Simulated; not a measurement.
Born–Oppenheimer molecular dynamics of CH₇AlO (10 atoms, charge 0, multiplicity 1). It starts at the highest image of a converged band. Of that band: The profile has 2 maxima (images 1, 4) with wells between them (image 3): this band takes more than one step, which may be the mechanism or a detour left from its start path. A vibrational analysis at the climbing image gives one clearly imaginary mode, 1107i cm⁻¹: a first-order saddle point.

Theory: RKS PBE-D4/6-31G*.

```json
{
 "ensemble": "NVE (velocity Verlet)",
 "time step": "0.5 fs",
 "steps asked": "200",
 "starting velocities drawn for": "300 K",
 "seed": "4028"
}
```

First frame:

```xyz
10
Properties=species:S:1:pos:R:3
Al -0.104 -0.191 -0.148
H -0.208 -0.275 1.650
H 1.094 0.772 -0.575
H -1.578 -0.193 -0.772
O 0.468 -1.939 0.337
C -0.439 -3.043 0.187
H 0.020 -3.945 0.625
H -1.404 -2.847 0.693
H -0.636 -3.221 -0.884
H 0.153 -1.217 1.332
```

How far do the bonds stretch over the last three quarters of this one trajectory? (Pairs bonded in most of those frames.)


| bond | mean (Å) | spread (Å) | shortest | longest |
| --- | --- | --- | --- | --- |
| Al1–H3 | 1.599 | 0.031 | 1.55 | 1.65 |
| Al1–H4 | 1.617 | 0.059 | 1.53 | 1.71 |
| Al1–O5 | 1.723 | 0.063 | 1.63 | 1.83 |
| H2–H10 | 0.752 | 0.005 | 0.75 | 0.76 |
| O5–C6 | 1.418 | 0.030 | 1.37 | 1.47 |
| C6–H7 | 1.109 | 0.030 | 1.06 | 1.15 |
| C6–H8 | 1.116 | 0.042 | 1.05 | 1.18 |
| C6–H9 | 1.109 | 0.021 | 1.07 | 1.14 |

Mean temperature of the second half: 828 K. The conserved energy stayed within 0.22 meV per atom of its start (net change 0.19 meV per atom), so the integration is sound. The kinetic energy rose, since the run started high on the potential surface and went downhill. It ends in pieces (CH5AlO + H2), so much of that is their flight and rotation, not heat. A run of 0.1 ps of so small a system gives no equilibrium averages. The orbitals stay closed-shell, which can raise the energy where a bond breaks towards radicals; this wasn't checked here.

Time of the run: 5.7 min on 1 thread of AMD EPYC 7R43 64-Core Processor (Zen 3), on a shared host, peak memory 0.12 GiB.
